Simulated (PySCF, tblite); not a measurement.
# C2H5N: diradical character, part 2 of 4

tblite 0.8.0 and PySCF 2.14.0. Atoms count from 0.

## (8) Diradical character: BP86/def2-TZVP, geometry of multiplicity 3

What the job is given:

```
{"job": {"kind": "bs", "xc": "BP86", "basis": "def2-TZVP", "rks": true, "grid": 1}, "charge": 0, "high_spin_multiplicity": 3}
C     -0.126797     0.716725    -0.170818
C      1.084531    -0.108673     0.033703
N     -1.434971     0.364199    -0.107893
H      1.134747    -0.952401    -0.684874
H      2.001199     0.486241    -0.090344
H      1.111881    -0.554621     1.049113
H     -1.868016    -0.150906    -0.871415
H     -1.884458     0.218261     0.793498
```

With the program's defaults for keys left out, this is: BP86/def2-TZVP high-spin, broken-symmetry and restricted single points, gas phase.

Output:

```text
high-spin state, multiplicity 3
final grid: 27840 points
cycle   1  E = -133.8895378457  dE = -2.714e-02  |g| = 8.083e-02  |ddm| = 3.579e-01
cycle   2  E = -133.8840353015  dE =  5.503e-03  |g| = 1.289e-01  |ddm| = 2.420e-01
cycle   3  E = -133.8928965693  dE = -8.861e-03  |g| = 1.998e-02  |ddm| = 1.451e-01
cycle   4  E = -133.8930277773  dE = -1.312e-04  |g| = 7.563e-03  |ddm| = 1.912e-02
cycle   5  E = -133.8930589732  dE = -3.120e-05  |g| = 1.832e-03  |ddm| = 1.330e-02
cycle   6  E = -133.8930604846  dE = -1.511e-06  |g| = 5.694e-04  |ddm| = 3.130e-03
cycle   7  E = -133.8930606333  dE = -1.487e-07  |g| = 2.096e-04  |ddm| = 7.626e-04
cycle   8  E = -133.8930606561  dE = -2.283e-08  |g| = 3.927e-05  |ddm| = 3.078e-04
cycle   9  E = -133.8930606571  dE = -9.583e-10  |g| = 1.060e-05  |ddm| = 6.173e-05
converged SCF energy = -133.8930606571

broken-symmetry state, M_S = 0, start: spins of the second site flipped
final grid: 27840 points
cycle   1  E = -133.8778664644  dE = -3.968e-03  |g| = 2.694e-02  |ddm| = 1.741e-01
cycle   2  E = -133.8768346573  dE =  1.032e-03  |g| = 5.568e-02  |ddm| = 7.410e-02
cycle   3  E = -133.8782545748  dE = -1.420e-03  |g| = 4.395e-03  |ddm| = 4.318e-02
cycle   4  E = -133.8782597652  dE = -5.190e-06  |g| = 3.422e-03  |ddm| = 6.530e-03
cycle   5  E = -133.8782657069  dE = -5.942e-06  |g| = 9.441e-04  |ddm| = 3.165e-03
cycle   6  E = -133.8782661333  dE = -4.264e-07  |g| = 2.579e-04  |ddm| = 1.839e-03
cycle   7  E = -133.8782662953  dE = -1.620e-07  |g| = 1.936e-04  |ddm| = 1.232e-03
cycle   8  E = -133.8782664386  dE = -1.433e-07  |g| = 1.545e-04  |ddm| = 1.057e-03
cycle   9  E = -133.8782665697  dE = -1.311e-07  |g| = 1.532e-04  |ddm| = 1.018e-03
cycle  10  E = -133.8782664977  dE =  7.197e-08  |g| = 1.526e-04  |ddm| = 5.558e-04
cycle  11  E = -133.8782643337  dE =  2.164e-06  |g| = 1.342e-04  |ddm| = 1.855e-02
cycle  12  E = -133.8782627182  dE =  1.615e-06  |g| = 1.084e-04  |ddm| = 1.746e-02
cycle  13  E = -133.8782612683  dE =  1.450e-06  |g| = 1.074e-04  |ddm| = 2.340e-02
cycle  14  E = -133.8782612678  dE =  5.109e-10  |g| = 8.466e-05  |ddm| = 9.774e-05
converged SCF energy = -133.8782612678

<S^2> high spin = 2.0050, broken symmetry = 1.0048
E(HS) - E(BS) = -3248.09 cm-1
J_noodleman = 3248.09 cm-1
J_unprojected = 1624.05 cm-1
J_yamaguchi = 3247.31 cm-1

restricted closed-shell singlet
final grid: 27840 points
cycle   1  E = -133.7557861760  dE =  6.768e-02  |g| = 5.611e-01  |ddm| = 2.287e+00
cycle   2  E = -133.5883655896  dE =  1.674e-01  |g| = 1.052e+00  |ddm| = 2.508e+00
cycle   3  E = -133.8192359008  dE = -2.309e-01  |g| = 2.626e-01  |ddm| = 8.231e-01
cycle   4  E = -133.8151016393  dE =  4.134e-03  |g| = 2.375e-01  |ddm| = 2.319e+00
cycle   5  E = -133.8151520253  dE = -5.039e-05  |g| = 2.579e-01  |ddm| = 2.158e+00
cycle   6  E = -133.8300761815  dE = -1.492e-02  |g| = 1.944e-01  |ddm| = 2.342e+00
cycle   7  E = -133.8183444315  dE =  1.173e-02  |g| = 2.379e-01  |ddm| = 2.444e+00
cycle   8  E = -133.8322791580  dE = -1.393e-02  |g| = 1.773e-01  |ddm| = 2.194e+00
cycle   9  E = -133.8186472717  dE =  1.363e-02  |g| = 2.257e-01  |ddm| = 2.387e+00
cycle  10  E = -133.8175362192  dE =  1.111e-03  |g| = 2.382e-01  |ddm| = 3.118e-01
cycle  11  E = -133.8276512169  dE = -1.011e-02  |g| = 1.861e-01  |ddm| = 1.820e+00
cycle  12  E = -133.8285576735  dE = -9.065e-04  |g| = 1.852e-01  |ddm| = 1.245e-01
cycle  13  E = -133.8295088823  dE = -9.512e-04  |g| = 1.817e-01  |ddm| = 1.026e-01
cycle  14  E = -133.8178663846  dE =  1.164e-02  |g| = 2.405e-01  |ddm| = 2.445e+00
cycle  15  E = -133.8215576943  dE = -3.691e-03  |g| = 2.063e-01  |ddm| = 7.666e-02
cycle  16  E = -133.8277245973  dE = -6.167e-03  |g| = 1.855e-01  |ddm| = 2.445e+00
cycle  17  E = -133.8278495467  dE = -1.249e-04  |g| = 1.866e-01  |ddm| = 4.372e-02
cycle  18  E = -133.8276463554  dE =  2.032e-04  |g| = 1.991e-01  |ddm| = 2.020e-01
cycle  19  E = -133.8221572778  dE =  5.489e-03  |g| = 2.112e-01  |ddm| = 5.682e-01
cycle  20  E = -133.8226290849  dE = -4.718e-04  |g| = 1.966e-01  |ddm| = 3.263e-01
cycle  21  E = -133.8246569731  dE = -2.028e-03  |g| = 2.095e-01  |ddm| = 6.507e-01
cycle  22  E = -133.8235292595  dE =  1.128e-03  |g| = 2.340e-01  |ddm| = 2.403e-01
cycle  23  E = -133.8259750153  dE = -2.446e-03  |g| = 1.869e-01  |ddm| = 2.003e+00
cycle  24  E = -133.8117910571  dE =  1.418e-02  |g| = 2.847e-01  |ddm| = 1.275e+00
cycle  25  E = -133.8204365971  dE = -8.646e-03  |g| = 2.149e-01  |ddm| = 2.903e-01
cycle  26  E = -133.8202523992  dE =  1.842e-04  |g| = 2.169e-01  |ddm| = 3.618e-02
cycle  27  E = -133.8319986278  dE = -1.175e-02  |g| = 1.819e-01  |ddm| = 1.975e+00
cycle  28  E = -133.8213586680  dE =  1.064e-02  |g| = 1.917e-01  |ddm| = 2.047e+00
cycle  29  E = -133.8246368016  dE = -3.278e-03  |g| = 2.054e-01  |ddm| = 9.869e-01
cycle  30  E = -133.8217216917  dE =  2.915e-03  |g| = 1.898e-01  |ddm| = 1.136e+00
cycle  31  E = -133.8266886488  dE = -4.967e-03  |g| = 1.893e-01  |ddm| = 1.144e+00
cycle  32  E = -133.8195105855  dE =  7.178e-03  |g| = 2.237e-01  |ddm| = 1.862e+00
cycle  33  E = -133.8217602743  dE = -2.250e-03  |g| = 2.044e-01  |ddm| = 1.579e+00
cycle  34  E = -133.8215548215  dE =  2.055e-04  |g| = 2.051e-01  |ddm| = 2.317e-01
cycle  35  E = -133.8227539430  dE = -1.199e-03  |g| = 1.936e-01  |ddm| = 2.883e-01
SCF not converged, last energy = -133.8227539430
restart with level shift 0.3
final grid: 27840 points
cycle   1  E = -133.8358890182  dE = -1.243e-02  |g| = 1.174e-01  |ddm| = 3.217e-01
cycle   2  E = -133.8372672509  dE = -1.378e-03  |g| = 1.016e-01  |ddm| = 1.924e-01
cycle   3  E = -133.8393843154  dE = -2.117e-03  |g| = 1.903e-02  |ddm| = 1.254e-01
cycle   4  E = -133.8396176608  dE = -2.333e-04  |g| = 7.655e-03  |ddm| = 8.683e-02
cycle   5  E = -133.8396988813  dE = -8.122e-05  |g| = 4.959e-03  |ddm| = 6.860e-02
cycle   6  E = -133.8397452589  dE = -4.638e-05  |g| = 3.594e-03  |ddm| = 4.788e-02
cycle   7  E = -133.8397740846  dE = -2.883e-05  |g| = 3.183e-03  |ddm| = 3.581e-02
cycle   8  E = -133.8397978661  dE = -2.378e-05  |g| = 2.814e-03  |ddm| = 2.677e-02
cycle   9  E = -133.8398163952  dE = -1.853e-05  |g| = 2.535e-03  |ddm| = 2.060e-02
cycle  10  E = -133.8398311183  dE = -1.472e-05  |g| = 2.802e-03  |ddm| = 1.632e-02
...
cycle  60  E = -133.8400249575  dE =  3.273e-06  |g| = 1.028e-02  |ddm| = 2.697e-03
cycle  61  E = -133.8400432937  dE = -1.834e-05  |g| = 6.421e-03  |ddm| = 4.142e-03
cycle  62  E = -133.8400530180  dE = -9.724e-06  |g| = 4.379e-03  |ddm| = 3.938e-03
cycle  63  E = -133.8400627063  dE = -9.688e-06  |g| = 2.005e-03  |ddm| = 5.731e-03
cycle  64  E = -133.8400684786  dE = -5.772e-06  |g| = 1.493e-03  |ddm| = 5.062e-03
cycle  65  E = -133.8400738593  dE = -5.381e-06  |g| = 1.281e-03  |ddm| = 5.197e-03
cycle  66  E = -133.8400749425  dE = -1.083e-06  |g| = 2.905e-03  |ddm| = 4.792e-03
cycle  67  E = -133.8400770771  dE = -2.135e-06  |g| = 3.223e-03  |ddm| = 3.757e-03
cycle  68  E = -133.8400819998  dE = -4.923e-06  |g| = 2.215e-03  |ddm| = 4.097e-03
cycle  69  E = -133.8400790770  dE =  2.923e-06  |g| = 4.597e-03  |ddm| = 4.308e-03
cycle  70  E = -133.8400724337  dE =  6.643e-06  |g| = 6.689e-03  |ddm| = 4.271e-03
SCF not converged, last energy = -133.8400724337
```

Wall time 31 s (1 thread of Arm Neoverse V2, shared host); peak memory 0.33 GiB.

The closed-shell SCF did not converge, so its energy is left aside; the high-spin and broken-symmetry states did.

Key values:

```
                     quantity          value
                J (Yamaguchi)      3247 cm⁻¹
low less high spin, projected  18.6 kcal/mol
```

## (9) Diradical character: TPSS/def2-TZVP, geometry of multiplicity 3

Settings changed since step 8:

```diff
@@ -1,2 +1,2 @@
-{"job": {"kind": "bs", "xc": "BP86", "basis": "def2-TZVP", "rks": true, "grid": 1}, "charge": 0, "high_spin_multiplicity": 3}
+{"job": {"kind": "bs", "xc": "TPSS", "basis": "def2-TZVP", "rks": true, "grid": 2}, "charge": 0, "high_spin_multiplicity": 3}
 C     -0.126797     0.716725    -0.170818
```

Method: TPSS/def2-TZVP high-spin, broken-symmetry and restricted single points, gas phase.

Output:

```text
high-spin state, multiplicity 3
final grid: 60272 points
cycle   1  E = -133.9148797553  dE = -1.952e-02  |g| = 6.577e-02  |ddm| = 3.437e-01
cycle   2  E = -133.9122411223  dE =  2.639e-03  |g| = 9.454e-02  |ddm| = 2.042e-01
cycle   3  E = -133.9171553725  dE = -4.914e-03  |g| = 1.561e-02  |ddm| = 1.202e-01
cycle   4  E = -133.9172362304  dE = -8.086e-05  |g| = 6.408e-03  |ddm| = 1.601e-02
cycle   5  E = -133.9172583635  dE = -2.213e-05  |g| = 1.723e-03  |ddm| = 1.229e-02
cycle   6  E = -133.9172599377  dE = -1.574e-06  |g| = 5.219e-04  |ddm| = 3.171e-03
cycle   7  E = -133.9172600704  dE = -1.327e-07  |g| = 2.327e-04  |ddm| = 7.421e-04
cycle   8  E = -133.9172600986  dE = -2.816e-08  |g| = 4.763e-05  |ddm| = 2.910e-04
cycle   9  E = -133.9172601001  dE = -1.481e-09  |g| = 1.425e-05  |ddm| = 7.109e-05
converged SCF energy = -133.9172601001

broken-symmetry state, M_S = 0, start: spins of the second site flipped
final grid: 60272 points
cycle   1  E = -133.8995484254  dE = -5.637e-03  |g| = 3.100e-02  |ddm| = 1.889e-01
cycle   2  E = -133.8985958016  dE =  9.526e-04  |g| = 5.668e-02  |ddm| = 8.079e-02
cycle   3  E = -133.9000800139  dE = -1.484e-03  |g| = 5.801e-03  |ddm| = 4.597e-02
cycle   4  E = -133.9000901882  dE = -1.017e-05  |g| = 4.395e-03  |ddm| = 7.718e-03
cycle   5  E = -133.9001002899  dE = -1.010e-05  |g| = 1.125e-03  |ddm| = 3.824e-03
cycle   6  E = -133.9001011885  dE = -8.986e-07  |g| = 3.393e-04  |ddm| = 2.119e-03
cycle   7  E = -133.9001014368  dE = -2.482e-07  |g| = 2.642e-04  |ddm| = 1.582e-03
cycle   8  E = -133.9001016239  dE = -1.871e-07  |g| = 1.843e-04  |ddm| = 1.032e-03
cycle   9  E = -133.9001017693  dE = -1.454e-07  |g| = 1.818e-04  |ddm| = 8.810e-04
cycle  10  E = -133.9001018834  dE = -1.141e-07  |g| = 1.840e-04  |ddm| = 6.925e-04
cycle  11  E = -133.9001007472  dE =  1.136e-06  |g| = 1.845e-04  |ddm| = 7.175e-03
cycle  12  E = -133.9000975533  dE =  3.194e-06  |g| = 1.231e-04  |ddm| = 2.955e-02
cycle  13  E = -133.9000967092  dE =  8.441e-07  |g| = 1.309e-04  |ddm| = 1.922e-02
cycle  14  E = -133.9000967353  dE = -2.608e-08  |g| = 9.684e-05  |ddm| = 1.040e-03
cycle  15  E = -133.9000966947  dE =  4.053e-08  |g| = 1.124e-04  |ddm| = 2.148e-03
cycle  16  E = -133.9000966615  dE =  3.326e-08  |g| = 4.671e-05  |ddm| = 4.640e-03
cycle  17  E = -133.9000966619  dE = -3.877e-10  |g| = 1.352e-05  |ddm| = 5.833e-04
converged SCF energy = -133.9000966619

<S^2> high spin = 2.0069, broken symmetry = 1.0072
E(HS) - E(BS) = -3766.94 cm-1
J_noodleman = 3766.94 cm-1
J_unprojected = 1883.47 cm-1
J_yamaguchi = 3767.89 cm-1

restricted closed-shell singlet
final grid: 60272 points
cycle   1  E = -133.7508919592  dE =  9.428e-02  |g| = 6.595e-01  |ddm| = 2.288e+00
cycle   2  E = -133.5133821882  dE =  2.375e-01  |g| = 1.270e+00  |ddm| = 2.721e+00
cycle   3  E = -133.8360403710  dE = -3.227e-01  |g| = 3.096e-01  |ddm| = 1.213e+00
cycle   4  E = -133.8319263569  dE =  4.114e-03  |g| = 2.615e-01  |ddm| = 2.420e+00
cycle   5  E = -133.8447210693  dE = -1.279e-02  |g| = 1.844e-01  |ddm| = 2.371e+00
cycle   6  E = -133.8485154180  dE = -3.794e-03  |g| = 1.785e-01  |ddm| = 2.246e+00
cycle   7  E = -133.8485061851  dE =  9.233e-06  |g| = 1.514e-01  |ddm| = 2.186e+00
cycle   8  E = -133.8330712277  dE =  1.543e-02  |g| = 2.603e-01  |ddm| = 2.424e+00
cycle   9  E = -133.8334019823  dE = -3.308e-04  |g| = 2.576e-01  |ddm| = 3.772e-03
cycle  10  E = -133.8483634957  dE = -1.496e-02  |g| = 1.859e-01  |ddm| = 2.516e+00
cycle  11  E = -133.8462997823  dE =  2.064e-03  |g| = 2.119e-01  |ddm| = 1.064e-01
cycle  12  E = -133.8489590036  dE = -2.659e-03  |g| = 1.722e-01  |ddm| = 2.142e-01
cycle  13  E = -133.8331893426  dE =  1.577e-02  |g| = 2.638e-01  |ddm| = 2.464e+00
cycle  14  E = -133.8347143939  dE = -1.525e-03  |g| = 2.543e-01  |ddm| = 1.177e+00
cycle  15  E = -133.8487627154  dE = -1.405e-02  |g| = 2.086e-01  |ddm| = 2.287e+00
cycle  16  E = -133.8521953054  dE = -3.433e-03  |g| = 1.791e-01  |ddm| = 5.285e-01
cycle  17  E = -133.8233318585  dE =  2.886e-02  |g| = 3.323e-01  |ddm| = 2.438e+00
cycle  18  E = -133.8288407902  dE = -5.509e-03  |g| = 2.942e-01  |ddm| = 4.540e-02
cycle  19  E = -133.8339079124  dE = -5.067e-03  |g| = 2.566e-01  |ddm| = 1.076e-01
cycle  20  E = -133.8414426293  dE = -7.535e-03  |g| = 2.641e-01  |ddm| = 2.476e+00
cycle  21  E = -133.8388855867  dE =  2.557e-03  |g| = 2.847e-01  |ddm| = 3.847e-02
cycle  22  E = -133.8404424136  dE = -1.557e-03  |g| = 2.746e-01  |ddm| = 4.350e-02
cycle  23  E = -133.8407361574  dE = -2.937e-04  |g| = 2.660e-01  |ddm| = 1.186e-01
cycle  24  E = -133.8500756973  dE = -9.340e-03  |g| = 1.674e-01  |ddm| = 2.815e-01
cycle  25  E = -133.8389332845  dE =  1.114e-02  |g| = 2.928e-01  |ddm| = 4.901e-01
cycle  26  E = -133.8277216004  dE =  1.121e-02  |g| = 2.948e-01  |ddm| = 2.357e+00
cycle  27  E = -133.8264549137  dE =  1.267e-03  |g| = 3.054e-01  |ddm| = 7.159e-02
cycle  28  E = -133.8263220192  dE =  1.329e-04  |g| = 3.059e-01  |ddm| = 6.638e-03
cycle  29  E = -133.8271583044  dE = -8.363e-04  |g| = 3.001e-01  |ddm| = 5.549e-02
cycle  30  E = -133.8473361793  dE = -2.018e-02  |g| = 1.982e-01  |ddm| = 2.516e+00
cycle  31  E = -133.8451568182  dE =  2.179e-03  |g| = 2.212e-01  |ddm| = 9.053e-02
cycle  32  E = -133.8335508361  dE =  1.161e-02  |g| = 2.996e-01  |ddm| = 2.114e-01
cycle  33  E = -133.8328414208  dE =  7.094e-04  |g| = 3.039e-01  |ddm| = 9.849e-03
cycle  34  E = -133.8420819791  dE = -9.241e-03  |g| = 2.382e-01  |ddm| = 1.041e-01
cycle  35  E = -133.8226076292  dE =  1.947e-02  |g| = 3.259e-01  |ddm| = 2.481e+00
SCF not converged, last energy = -133.8226076292
restart with level shift 0.3
final grid: 60272 points
cycle   1  E = -133.8559304576  dE = -1.076e-02  |g| = 1.116e-01  |ddm| = 3.528e-01
cycle   2  E = -133.8573481468  dE = -1.418e-03  |g| = 9.065e-02  |ddm| = 2.135e-01
cycle   3  E = -133.8590051653  dE = -1.657e-03  |g| = 1.694e-02  |ddm| = 1.367e-01
cycle   4  E = -133.8591560548  dE = -1.509e-04  |g| = 5.981e-03  |ddm| = 8.506e-02
cycle   5  E = -133.8591958683  dE = -3.981e-05  |g| = 3.350e-03  |ddm| = 6.190e-02
cycle   6  E = -133.8592120922  dE = -1.622e-05  |g| = 1.975e-03  |ddm| = 3.998e-02
cycle   7  E = -133.8592188878  dE = -6.796e-06  |g| = 1.540e-03  |ddm| = 2.603e-02
cycle   8  E = -133.8592224103  dE = -3.522e-06  |g| = 1.097e-03  |ddm| = 1.824e-02
cycle   9  E = -133.8592242887  dE = -1.878e-06  |g| = 7.686e-04  |ddm| = 1.216e-02
cycle  10  E = -133.8592253753  dE = -1.087e-06  |g| = 6.367e-04  |ddm| = 8.249e-03
...
cycle  60  E = -133.8592352748  dE = -2.048e-07  |g| = 3.200e-04  |ddm| = 1.076e-03
cycle  61  E = -133.8592353754  dE = -1.006e-07  |g| = 5.796e-04  |ddm| = 9.372e-04
cycle  62  E = -133.8592352758  dE =  9.964e-08  |g| = 1.038e-03  |ddm| = 7.980e-04
cycle  63  E = -133.8592355855  dE = -3.097e-07  |g| = 6.540e-04  |ddm| = 8.788e-04
cycle  64  E = -133.8592353120  dE =  2.735e-07  |g| = 1.307e-03  |ddm| = 7.464e-04
cycle  65  E = -133.8592358570  dE = -5.450e-07  |g| = 5.161e-04  |ddm| = 1.111e-03
cycle  66  E = -133.8592361138  dE = -2.568e-07  |g| = 3.100e-04  |ddm| = 1.028e-03
cycle  67  E = -133.8592363141  dE = -2.003e-07  |g| = 2.849e-04  |ddm| = 1.003e-03
cycle  68  E = -133.8592363365  dE = -2.240e-08  |g| = 6.879e-04  |ddm| = 8.536e-04
cycle  69  E = -133.8592354630  dE =  8.734e-07  |g| = 1.937e-03  |ddm| = 1.266e-03
cycle  70  E = -133.8592354372  dE =  2.580e-08  |g| = 1.864e-03  |ddm| = 4.868e-04
SCF not converged, last energy = -133.8592354372
```

Wall time 82 s (1 thread of Arm Neoverse V2, shared host); peak memory 0.44 GiB.

The closed-shell SCF did not converge, so its energy is left aside; the high-spin and broken-symmetry states did.

From this job:

```
                     quantity          value
                J (Yamaguchi)      3768 cm⁻¹
low less high spin, projected  21.6 kcal/mol
```

## (10) Diradical character: CASSCF and SC-NEVPT2/x2c-SVPall, X2C (2,2), geometry of multiplicity 3

Settings changed since step 9:

```diff
@@ -1,2 +1,2 @@
-{"job": {"kind": "bs", "xc": "TPSS", "basis": "def2-TZVP", "rks": true, "grid": 2}, "charge": 0, "high_spin_multiplicity": 3}
+{"job": {"kind": "cas", "basis": "x2c-SVPall", "active": "natural", "max": 8, "thr": 0.006, "orbitals": "high", "x2c": true}, "charge": 0, "high_spin_multiplicity": 3}
 C     -0.126797     0.716725    -0.170818
```

Level: CASSCF and SC-NEVPT2/x2c-SVPall spin states, scalar X2C, gas phase.

Output:

```text
start orbitals: natural orbitals of the high-spin HF determinant (converged)
active space: 2 electrons in 2 orbitals, 11 closed; orbitals optimised for multiplicities 3
macro   0  E = -132.9506821408  dE =  0.000e+00  |g| = 2.343e-02
macro   1  E = -132.9508442530  dE = -1.621e-04  |g| = 1.029e-02
macro   2  E = -132.9508799015  dE = -3.565e-05  |g| = 3.839e-03
macro   3  E = -132.9508831829  dE = -3.281e-06  |g| = 1.829e-03
macro   4  E = -132.9508842038  dE = -1.021e-06  |g| = 6.592e-04
macro   5  E = -132.9508842951  dE = -9.130e-08  |g| = 3.182e-04
macro   6  E = -132.9508843093  dE = -1.424e-08  |g| = 9.142e-05
CASSCF converged, mean energy = -132.9508843093
2S+1 = 3  root 0  E(CAS) = -132.95088431  E(NEVPT2) = -133.35793722  occupations 1.000 1.000
2S+1 = 1  root 0  E(CAS) = -132.88795149  E(NEVPT2) = -133.30582175  occupations 1.468 0.532
2S+1 = 1  root 1  E(CAS) = -132.86230075  E(NEVPT2) = -133.29681534  occupations 1.011 0.989
2S+1 = 1  root 2  E(CAS) = -132.78767885  E(NEVPT2) = -133.24142929  occupations 1.469 0.531
D(spin-spin) = 0.6640 cm-1, E/D = 0.147
D(spin-orbit) = 0.0256 cm-1, D(total) = 0.6895 cm-1, E/D = 0.142
```

It took 0.8 s on 1 thread of Arm Neoverse V2, shared host; peak memory 0.44 GiB.

J and the spin gap of this run are not to be taken as properties: the orbitals were optimised for multiplicity 3 alone, so the other state lies too high.

(Continued in part 3 of 4.)
